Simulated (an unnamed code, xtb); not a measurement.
# Ligand exchange: CH3F + C2H5F → HF + C3H7F

Gas-phase species: CH3F (fluoromethane) `CF`, singlet; C2H5F `CCF`, singlet; HF (hydrogen fluoride), singlet; C3H7F (2-fluoropropane) `CC(C)F`, singlet. The partners trade CH3 for H: F–CH3 and C–H bonds give way to F–H and C–CH3.

Shapes, held fixed at every level: PBE0-D4/def2-TZVP. Programs: unnamed code, xtb 6.7.1. The zero-point and thermal change to 298 K, harmonic and unscaled (PBE0-D4/def2-TZVP), is -3.5 kJ/mol.

(1) Estimate the reaction enthalpy at 298 K.

## Answers

(1) From tabulated heats of formation (Active Thermochemical Tables, CRC Handbook of Chemistry and Physics), ΔH(298 K) = -57.1 kJ/mol. Nearest: B3LYP-D4/def2-TZVPP (-6.2); farthest: GFN1-xTB (+70.7). 3 of 9 levels lie within 10 kJ/mol. The tabulated value of C3H7F is in doubt (older tables, estimates, or at odds with other calculations) and kept here. The wrong sign comes from GFN1-xTB. The CCSD(T) estimate misses by more than it usually does, so one of the tabulated heats may be at fault. The CBS estimate extrapolates MP2 from def2-TZVPP and def2-QZVPP and adds CCSD(T) − MP2 in the triple-zeta set, cores frozen.

```tsv
level	kind	ΔH (kJ/mol)	computed − measured
GFN1-xTB	semi-empirical	+13.6	+70.7
SPW92/def2-TZVPP	LDA	-79.7	-22.6
r2SCAN-D4/def2-TZVPP	meta-GGA	-69.9	-12.8
B3LYP-D4/def2-TZVPP	global hybrid	-63.3	-6.2
BHLYP-D4/def2-TZVPP	global hybrid	-64.1	-7.0
r2SCAN0-D4/def2-TZVPP	global hybrid	-73.0	-15.9
B2PLYP/def2-TZVPP	double hybrid	-65.8	-8.7
CCSD(T)/def2-TZVPP	coupled cluster or CI	-75.7	-18.6
CCSD(T)/CBS estimate	coupled cluster or CI	-79.9	-22.8
```

Timing: timed runs behind this, on various AMD EPYC and Intel Xeon processors (where recorded). Among them: PBE0-D4/def2-TZVP vibrational analysis in the unnamed code (4 runs, 2 to 11 atoms), 1.2 s to 2 min each on 2 threads. The times give a sense of scale. Some hosts were shared, and the unnamed code was a development build.
